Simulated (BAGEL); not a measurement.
# SiH2O2 (SMILES O[Si]O) at FCI/STO-3G (density fitting with cc-pvqz-jkfit)

What is the energy change on altering one bond length of SiH2O2 at FCI/STO-3G (density fitting with cc-pvqz-jkfit)? 

Program for the calculation: BAGEL 1.2.2.

## (1) Starting point

The species is SiH2O2 (5 atoms), meant as a singlet with charge 0. SMILES: `O[Si]O`. Geometry: relaxed at PBE0-D4/def2-TZVP. This is one conformer, not always the lowest.

Bond lengths: O1–Si2 1.642 Å, Si2–O3 1.663 Å, O1–H4 0.964 Å, O3–H5 0.960 Å. Angles: O1–Si2–O3 99.4°, Si2–O1–H4 117.5°, Si2–O3–H5 116.1°.

## (2) A single-point energy at FCI/STO-3G (density fitting with cc-pvqz-jkfit)

File job.json:

```json
{ "bagel": [

{
  "title": "molecule",
  "basis": "sto-3g",
  "df_basis": "cc-pvqz-jkfit",
  "angstrom": true,
  "geometry": [
    { "atom": "O", "xyz": [   -1.443200,   -0.105600,   -0.275000 ] },
    { "atom": "Si", "xyz": [   -0.212000,   -0.791300,    0.567700 ] },
    { "atom": "O", "xyz": [    1.036000,    0.187500,    0.068600 ] },
    { "atom": "H", "xyz": [   -1.231900,    0.648900,   -0.836100 ] },
    { "atom": "H", "xyz": [    1.901100,   -0.013100,    0.433400 ] }
  ]
},
{ "title": "hf" },
{ "title": "fci", "nstate": 1, "ncore": 7 }

]}
```

The run is started by

```
BAGEL_NUM_THREADS=1 BAGEL job.json > job.out
```

Standard output:

```text
* using 1 threads per process

  ===============================================================
  ===============================================================

  *** Geometry ***

  { "atom" : "O", "xyz" : [     -2.727253,     -0.199555,     -0.519675 ] },
  { "atom" : "Si", "xyz" : [     -0.400622,     -1.495340,      1.072798 ] },
  { "atom" : "O", "xyz" : [      1.957756,      0.354324,      0.129635 ] },
  { "atom" : "H", "xyz" : [     -2.327954,      1.226243,     -1.580000 ] },
  { "atom" : "H", "xyz" : [      3.592558,     -0.024755,      0.819007 ] },

  Number of auxiliary basis functions:      462

  Since a DF basis is specified, we compute 2- and 3-index integrals:
    o Being stored without compression. Storage requirement is 0.002 GB

  Number of basis functions:       21
  Number of electrons      :       32

    * METHOD: MOLECULE                             0.11

  *** RHF ***

  === Nuclear Repulsion ===
   103.6462536274

      * DIIS with orbital gradients will be used.

  === RHF iteration (sto-3g) ===
      0       -434.36464010          0.02419169           0.01
      1       -434.44145376          0.00817262           0.01
      2       -434.44941657          0.00103582           0.01
      3       -434.44968013          0.00019113           0.01
      4       -434.44969208          0.00007423           0.01
      5       -434.44969384          0.00002152           0.01
      6       -434.44969396          0.00000336           0.01
      7       -434.44969396          0.00000079           0.01
      8       -434.44969396          0.00000021           0.01
      9       -434.44969396          0.00000007           0.01
     10       -434.44969396          0.00000002           0.01
     11       -434.44969396          0.00000001           0.01
    * SCF iteration converged.

    * Permanent dipole moment:
           (   -0.565773,     0.038712,    -0.163449) a.u.

    * METHOD: HF                                   0.12

  ---------------------------
        FCI calculation
  ---------------------------

  Performs exactly the same way as Knowles & Handy 1984 CPL

  o alpha-beta strings
      length:          4004
  o size of the space
      determinant space:  4008004
      spin-adapted space: 1002001

  o single displacement lists (alpha)
      length:        108108
  o single displacement lists (beta)
      length:        108108

     guess   0:   closed 111111111.....       open ..............

  === FCI iteration ===

      0  0      -434.44969396     2.46e-04      6.89
      1  0      -434.56308973     1.22e-04      7.20
      2  0      -434.58291841     5.89e-05      7.15
      3  0      -434.58724560     2.98e-05      7.66
      4  0      -434.58813961     1.53e-05      7.37
      5  0      -434.58839246     7.99e-06      6.97
      6  0      -434.58845585     4.26e-06      7.34
      7  0      -434.58847344     2.08e-06      6.92
      8  0      -434.58847758     1.00e-06      7.32
      9  0      -434.58847852     4.73e-07      7.36
     10  0      -434.58847871     2.35e-07      7.20
     11  0      -434.58847876     1.14e-07      7.61
     12  0      -434.58847877     5.56e-08      7.46
     13  0      -434.58847878     2.70e-08      7.60
     14  0      -434.58847878     1.26e-08      7.24
     15  0      -434.58847878     5.83e-09      8.03
     16  0      -434.58847878     2.63e-09      7.63
     17  0      -434.58847878     1.30e-09      7.54
     18  0      -434.58847878     5.71e-10      7.40
     19  0      -434.58847878     2.67e-10      7.28
    ** throwing out 1 trial vectors **
     20  0      -434.58847878     1.14e-10      7.72
    ** throwing out 1 trial vectors **
     21  0 *    -434.58847878     4.96e-11      6.96

     * ci vector, state   0, <S^2> = -0.0000
       222222222.....    -0.9472925605
       22222b222a....    -0.0756842828
       22222a222b....    -0.0756842828
       22222222.2....     0.0714333392
       22222222..2...     0.0606914375
       22222.2222....     0.0524959721
       2222222.22....     0.0513761128

    * METHOD: FCI                                164.24

  ===============================================================
```

Wall time 2.7 min (1 thread of Arm Neoverse V2, shared host); peak memory 7.7 GiB.

## (3) The distorted shape at the same level

File input.json:

```json
{ "bagel": [

{
  "title": "molecule",
  "basis": "sto-3g",
  "df_basis": "cc-pvqz-jkfit",
  "angstrom": true,
  "geometry": [
    { "atom": "O", "xyz": [   -1.875757,   -0.005298,   -0.457403 ] },
    { "atom": "Si", "xyz": [   -0.644557,   -0.690998,    0.385297 ] },
    { "atom": "O", "xyz": [    0.603443,    0.287802,   -0.113803 ] },
    { "atom": "H", "xyz": [   -1.664457,    0.749202,   -1.018503 ] },
    { "atom": "H", "xyz": [    1.901100,   -0.013100,    0.433400 ] }
  ]
},
{ "title": "hf" },
{ "title": "fci", "nstate": 1, "ncore": 7 }

]}
```

The run is started by

```
BAGEL_NUM_THREADS=1 BAGEL input.json > input.out
```

Standard output:

```text
* using 1 threads per process

  ===============================================================
  ===============================================================

  *** Geometry ***

  { "atom" : "O", "xyz" : [     -3.544667,     -0.010012,     -0.864366 ] },
  { "atom" : "Si", "xyz" : [     -1.218036,     -1.305797,      0.728106 ] },
  { "atom" : "O", "xyz" : [      1.140342,      0.543867,     -0.215057 ] },
  { "atom" : "H", "xyz" : [     -3.145368,      1.415787,     -1.924692 ] },
  { "atom" : "H", "xyz" : [      3.592558,     -0.024755,      0.819007 ] },

  Number of auxiliary basis functions:      462

  Since a DF basis is specified, we compute 2- and 3-index integrals:
    o Being stored without compression. Storage requirement is 0.002 GB

  Number of basis functions:       21
  Number of electrons      :       32

    * METHOD: MOLECULE                             0.12

  *** RHF ***

  === Nuclear Repulsion ===
   101.5382642932

      * DIIS with orbital gradients will be used.

  === RHF iteration (sto-3g) ===
      0       -434.20424281          0.03020253           0.01
      1       -434.30130639          0.01653454           0.01
      2       -434.33028764          0.00208290           0.01
      3       -434.33095934          0.00072082           0.01
      4       -434.33106472          0.00015651           0.01
      5       -434.33107431          0.00004929           0.01
      6       -434.33107533          0.00001526           0.01
      7       -434.33107544          0.00000508           0.01
      8       -434.33107545          0.00000150           0.01
      9       -434.33107545          0.00000048           0.01
     10       -434.33107545          0.00000011           0.01
     11       -434.33107545          0.00000003           0.01
     12       -434.33107545          0.00000001           0.01
     13       -434.33107545          0.00000000           0.01
    * SCF iteration converged.

    * Permanent dipole moment:
           (   -0.394016,     0.003091,    -0.094423) a.u.

    * METHOD: HF                                   0.15

  ---------------------------
        FCI calculation
  ---------------------------

  Performs exactly the same way as Knowles & Handy 1984 CPL

  o alpha-beta strings
      length:          4004
  o size of the space
      determinant space:  4008004
      spin-adapted space: 1002001

  o single displacement lists (alpha)
      length:        108108
  o single displacement lists (beta)
      length:        108108

     guess   0:   closed 111111111.....       open ..............

  === FCI iteration ===

      0  0      -434.33107545     2.59e-04      7.54
      1  0      -434.47653724     1.43e-04      7.20
      2  0      -434.50706593     7.85e-05      7.48
      3  0      -434.51593965     4.33e-05      7.42
      4  0      -434.51811424     2.39e-05      7.44
      5  0      -434.51873008     1.39e-05      7.19
      6  0      -434.51893593     7.89e-06      7.57
      7  0      -434.51901081     4.91e-06      7.15
      8  0      -434.51903501     3.04e-06      7.34
      9  0      -434.51904449     1.70e-06      7.49
     10  0      -434.51904761     9.81e-07      7.07
     11  0      -434.51904883     5.79e-07      7.42
     12  0      -434.51904931     3.86e-07      7.18
     13  0      -434.51904953     2.56e-07      7.42
     14  0      -434.51904961     1.60e-07      7.69
     15  0      -434.51904964     9.44e-08      7.06
     16  0      -434.51904965     5.82e-08      7.37
     17  0      -434.51904965     3.07e-08      7.29
     18  0      -434.51904965     1.87e-08      6.96
     19  0      -434.51904965     1.07e-08      6.99
    ** throwing out 1 trial vectors **
     20  0      -434.51904965     6.14e-09      7.34
    ** throwing out 1 trial vectors **
     21  0      -434.51904965     3.38e-09      7.39
    ** throwing out 1 trial vectors **
     22  0      -434.51904965     1.79e-09      7.27
    ** throwing out 1 trial vectors **
     23  0      -434.51904965     9.87e-10      7.35
    ** throwing out 1 trial vectors **
     24  0      -434.51904965     5.16e-10      7.07
    ** throwing out 1 trial vectors **
     25  0      -434.51904965     2.89e-10      6.94
    ** throwing out 1 trial vectors **
     26  0      -434.51904965     1.58e-10      6.88
    ** throwing out 1 trial vectors **
     27  0 *    -434.51904965     9.06e-11      6.07

     * ci vector, state   0, <S^2> = 0.0000
       222222222.....    -0.9141631363
       222222.22.2...     0.1065379774
       2222.2222.2...     0.0932239809
       2222b2a22.2...    -0.0874420803
       2222a2b22.2...    -0.0874420803
       22222b222a....    -0.0753406333
       22222a222b....    -0.0753406333
       22222222.2....     0.0683461834
       22222222...2..     0.0544956213
       222b22a22.2...    -0.0511340057
       222a22b22.2...    -0.0511340057
       22222.2222....     0.0508501764

    * METHOD: FCI                                204.96

  ===============================================================
```

Wall time 3.4 min (1 thread of Arm Neoverse V2, shared host); peak memory 7.7 GiB.

## (4) Summary of results

At FCI/STO-3G (density fitting with cc-pvqz-jkfit), 7 core orbitals frozen:

| quantity | value |
| --- | --- |
| first shape: total energy | -434.58848 Eh |
| distorted shape: total energy | -434.51905 Eh |
| energy change with the O3–H5 bond stretched from 0.960 to 1.440 Å | 1.889 eV |

**Reading.** With the O3–H5 bond stretched from 0.960 to 1.440 Å the energy rises by 1.89 eV (182 kJ/mol). The first shape isn't relaxed at this level, so the change isn't measured from a minimum. The minimal basis adds a large error of its own.
